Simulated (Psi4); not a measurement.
# AlFHO (SMILES [O][AlH][F]): a chain of runs

Wanted: a geometry optimisation (UB97-3c/def2-mTZVP), then the harmonic vibrations, then a single-point energy (UCCSD(T)/cc-pVDZ) of AlFHO. 

Program for the calculation: Psi4 1.11.

**1. The system as given**

AlFHO has 4 atoms, charge 0, and is taken as a doublet. As SMILES, `[O][AlH][F]`. The shape is that of a PBE0-D4/def2-TZVP optimisation. The run starts from this shape.

Bond lengths: O1–Al2 1.731 Å, Al2–F3 1.641 Å, Al2–H4 1.564 Å. Angles: O1–Al2–F3 117.5°, O1–Al2–H4 119.2°, F3–Al2–H4 123.3°.

**2. A geometry optimisation at UB97-3c/def2-mTZVP (density fitting) (run 1)**

input.inp reads:

```
memory 1600 mb

molecule molecule1 {
  0 2
  O     -0.24245186    -2.00613325     2.45551013
  Al     0.07218754     0.04932185    -0.06991987
  F     -2.12877648    -0.01946418    -2.25293149
  H      2.40392060     1.86251407    -0.17083124
  units au
  symmetry c1
}

set {
  reference uks
  geom_maxiter 60
}

e_tot, wfn = opt("b97-3c", return_wfn=True)
print_variables()
```

Started as:

```
$ psi4 -i input.inp -o input.out -n 1
```

input.out:

```text
Psi4 1.11 release

gradient() will perform analytic gradient computation.

   => Loading Basis Set <=

    Name: DEF2-MTZVP
    Role: ORBITAL
    Keyword: BASIS

   => B973C: Empirical Dispersion <=

        s6 =       1.000000
        s8 =       1.500000
        a1 =       0.370000
        a2 =       4.100000
        s9 =       1.000000

         ---------------------------------------------------------
                                   SCF
                              UKS Reference
                        1 Threads,   1525 MiB Core
         ---------------------------------------------------------

  ==> Geometry <==

    Molecular point group: c1
    Full point group: C1

    Geometry (in Bohr), charge = 0, multiplicity = 2:

[... 215 lines left out ...]
    Two-Electron Energy =                 290.7792094351183323
[... 434 lines left out ...]
	                                 ==> Convergence Check <==
[... 366 lines left out ...]
   @DF-UKS iter   2:  -417.99492996493387   -3.14457e-06   7.55457e-05 DIIS
[... 263 lines left out ...]
   @DF-UKS iter   9:  -417.99536180191575   -1.93995e-09   1.67477e-07 DIIS
[... 271 lines left out ...]
   @S   Observed:                5.000000000E-01
[... 296 lines left out ...]
 Dipole X            :         -1.5353750            1.9280443            0.3926694
[... 433 lines left out ...]
  "SCF TOTAL ENERGY"                   =>    -417.995369722993
[... 5 lines left out ...]
  Array Variable Map:
  ----------------------------------------------------------------------------
  "-D GRADIENT"                        =>      -0.000322161227 ... -0.000070605497 4 by 3
  "B973C DISPERSION CORRECTION GRADIENT" =>      -0.000001607582 ... -0.000022180904 4 by 3
  "CURRENT DIPOLE"                     =>       0.390324287620 ... -0.124526165182 1 by 3
  "CURRENT GRADIENT"                   =>       0.000037453271 ... 0.000076095852 4 by 3
  "DFT TOTAL GRADIENT"                 =>       0.000037453271 ... 0.000076095852 4 by 3
  "DISPERSION CORRECTION GRADIENT"     =>      -0.000001607582 ... -0.000022180904 4 by 3
  "SCF DIPOLE"                         =>       0.390324287620 ... -0.124526165182 1 by 3
  "SCF TOTAL ENERGIES"                 =>    -417.995416697713 ... -417.995369722993 1 by 9
  "SCF TOTAL GRADIENT"                 =>       0.000037453271 ... 0.000076095852 4 by 3

    Psi4 run time: 0:00:30.51

[set-up sections that repeat, and orbital energies of the middle runs, are left out above]
```

Standard output:

```text
Optimizer: Optimization complete!
```

It took 32 s on 1 thread of Intel Xeon Platinum 8488C (Sapphire Rapids), shared host; peak memory 0.4 GiB.

Steps, from the record of the run:

```
step  energy from the first frame kept (eV)  largest force (eV/Å)
   0                                 0.0000                0.3730
   1                                -0.0033                0.1142
   2                                -0.0037                0.0527
   3                                 0.0074                0.3764
   4                                -0.0040                0.0426
   5                                -0.0041                0.0305
   6                                -0.0042                0.0145
   7                                -0.0042                0.0052
```

After the run. Bond lengths: O1–Al2 1.737 Å, Al2–F3 1.653 Å, Al2–H4 1.570 Å. Angles: O1–Al2–F3 118.8°, O1–Al2–H4 117.3°, F3–Al2–H4 123.9°.

**3. Vibrational wavenumbers at UB97-3c/def2-mTZVP (density fitting) (run 2)**

input.inp reads:

```
memory 1600 MB

molecule molecule1 {
  0 2
  O     -0.20437199    -1.99932457     2.48548496
  Al     0.06227781     0.04279096    -0.07114819
  F     -2.14746209    -0.01503277    -2.27837098
  H      2.41708255     1.84579566    -0.13412898
  units bohr
  symmetry c1
}

set reference uks
set t 600.0
set rotational_symmetry_number 1

e_tot = freq("b97-3c")
```

Started as:

```
$ psi4 -n 1 input.inp input.out
```

input.out:

```text
Psi4 1.11 release

         ----------------------------------------------------------
                                   FINDIF
         ----------------------------------------------------------

[... 521 lines left out ...]
   @S   Expected:                5.000000000E-01
[... 626 lines left out ...]
  Energy and wave function converged.
[... 634 lines left out ...]
   @DF-UKS iter  13:  -417.99536956855258   -6.47447e-10   3.91352e-07 DIIS
[... 586 lines left out ...]
   @DF-UKS iter  12:  -417.99536935882838   -8.22411e-09   4.32735e-07 DIIS
[... 634 lines left out ...]
   @DF-UKS iter   8:  -417.99535128314585   -3.82258e-05   7.57750e-05 DIIS
[... 634 lines left out ...]
   @DF-UKS iter   4:  -417.85312755430760   -7.30068e-01   9.12153e-03 DIIS/ADIIS
[... 642 lines left out ...]
    Translational S                         41.814 [cal/(mol K)]      174.951 [J/(mol K)]       0.06663521 [mEh/K] (mol. weight = 62.9827 [u], P = 101325.00 [Pa])
[... 49 lines left out ...]
  Gibbs free energy, G = H - T * S
    Electronic contrib to G beyond E_e      -0.826 [kcal/mol]       -3.458 [kJ/mol]      -0.00131704 [Eh]
    Translational contrib to G             -22.108 [kcal/mol]      -92.499 [kJ/mol]      -0.03523091 [Eh]
    Rotational contrib to G                -13.301 [kcal/mol]      -55.650 [kJ/mol]      -0.02119612 [Eh]
    Vibrational contrib to G                 4.314 [kcal/mol]       18.051 [kJ/mol]       0.00687527 [Eh]
  Correction G                             -31.921 [kcal/mol]     -133.556 [kJ/mol]      -0.05086880 [Eh]
  Total G, Gibbs energy at  600.00 [K]                                                 -418.04623852 [Eh]
  *** Absolute Gibbs energy, not a free energy of formation ***

    Psi4 run time: 0:01:28.73

[set-up sections that repeat, and orbital energies of the middle runs, are left out above]
```

Standard output:

```text
Warning: used thermodynamics relations inappropriate for low-frequency modes: ['180.8531' '451.4665' '576.1253']
```

Wall time 90 s (1 thread of Intel Xeon Platinum 8488C (Sapphire Rapids), shared host); peak memory 0.38 GiB.

**4. A single-point energy at UCCSD(T)/cc-pVDZ (run 3)**

run.py reads:

```python
import psi4

psi4.set_memory('1600 MB')
psi4.set_num_threads(1)
psi4.set_output_file('run.log', False)

geom = psi4.geometry("""
0 2
O     -0.108149    -1.057997     1.315262
Al     0.032956     0.022644    -0.037650
F     -1.136388    -0.007955    -1.205662
H      1.279065     0.976753    -0.070978
""")

psi4.set_options({
    'basis': 'cc-pVDZ',
    'reference': 'uhf',
    'scf_type': 'pk',
    'freeze_core': True,
})

energy_value = psi4.energy('ccsd(t)', molecule=geom)
print('E =', round(energy_value, 9))
```

Started as:

```
$ python run.py
```

run.log:

```text
INFO     [psi4.driver.task_planner:259] PLANNING Atomic:  keywords={'FREEZE_CORE': '1', 'REFERENCE': 'UHF', 'SCF_TYPE': 'PK', 'function_kwargs': {}}
INFO     [psi4.driver.driver:531] Compute energy(): method=ccsd(t), basis=cc-pvdz, molecule=default, nre=89.74490790906603

    h
    h
    h

    -----------------------------------------------------------------------

[... 117 lines left out ...]
   @UHF iter   4:  -416.83828120744869   -4.18364e-02   2.09441e-03 ADIIS/DIIS
[... 8 lines left out ...]
   @UHF iter  13:  -416.86668564118190   -1.11960e-05   8.92432e-06 DIIS
[... 11 lines left out ...]
   @Spin Contamination Metric:   6.103209267E-03
[... 54 lines left out ...]
    Two-Electron Energy =                 252.8408869616876586
[... 161 lines left out ...]
	One-electron energy          =   -117.69855154594711
[... 119 lines left out ...]
    Opposite-spin MP2 correlation energy      =   -0.289979912026430
[... 9 lines left out ...]
      * CCSD total energy                     = -417.276390399474906
[... 10 lines left out ...]
    Nuclear Rep. energy (wfn)                =   89.744907909066029
    SCF energy          (wfn)                = -416.866686600769356
    Reference energy    (file100)            = -416.866686600769128
    CCSD energy         (file100)            =   -0.409703798705753
    Total CCSD energy   (file100)            = -417.276390399474906

    Number of ijk index combinations:
    Spin Case AAA:                                  84
    Spin Case BBB:                                  56
    Spin Case AAB:                                 288
    Spin Case ABB:                                 252
    AAA (T) energy                             =   -0.000167379133201
    BBB (T) energy                             =   -0.000120840958957
    AAB (T) energy                             =   -0.003290187233491
    ABB (T) energy                             =   -0.002862467015058
    (T) energy                                   =   -0.006440874340708
      * CCSD(T) total energy                     = -417.282831273815589
```

Standard output:

```text
E = -417.282831274
```

Wall time 14 s (1 thread of Intel Xeon Platinum 8488C (Sapphire Rapids), shared host); peak memory 0.29 GiB.

**5. Summary of results**

| quantity | value |
| --- | --- |
| run 1, UB97-3c/def2-mTZVP: total energy at the end | -417.99537 Eh |
| run 1, UB97-3c/def2-mTZVP: dipole moment | 1.42 D |
| run 1, UB97-3c/def2-mTZVP: HOMO energy (highest over α and β) | -7.51 eV |
| run 1, UB97-3c/def2-mTZVP: LUMO energy (lowest over α and β) | -6.52 eV |
| run 1, UB97-3c/def2-mTZVP: ⟨S²⟩ | 0.756 |
| run 2, UB97-3c/def2-mTZVP: lowest harmonic wavenumber | 181 cm⁻¹ |
| run 2, UB97-3c/def2-mTZVP: highest harmonic wavenumber | 1956 cm⁻¹ |
| run 2, UB97-3c/def2-mTZVP: zero-point energy | 28.4 kJ/mol |
| run 2, UB97-3c/def2-mTZVP: ideal-gas entropy at 600 K (symmetry number 1 as used) | 77.5 cal/(mol K) |
| run 3, UCCSD(T)/cc-pVDZ: total energy | -417.28283 Eh |
| run 3, UCCSD(T)/cc-pVDZ: HOMO energy (Hartree–Fock orbitals) (highest over α and β) | -13.33 eV |
| run 3, UCCSD(T)/cc-pVDZ: LUMO energy (Hartree–Fock orbitals) (lowest over α and β) | 1.56 eV |
| run 3, UCCSD(T)/cc-pVDZ: correlation energy (7 core orbitals frozen) | -416.1 mEh |
| run 3, UCCSD(T)/cc-pVDZ: (T) correction | -6.44 mEh |
| run 3, UCCSD(T)/cc-pVDZ: ⟨S²⟩ | 0.756 |
| run 3, UCCSD(T)/cc-pVDZ: T1 diagnostic | 0.023 |

In words: The optimisation (run 1, UB97-3c/def2-mTZVP) took 8 steps and changed the energy by -0.004 eV. All 6 modes are real, so the shape is a minimum at this level. The triples (run 3, UCCSD(T)/cc-pVDZ) make up 1.5 % of the correlation energy.
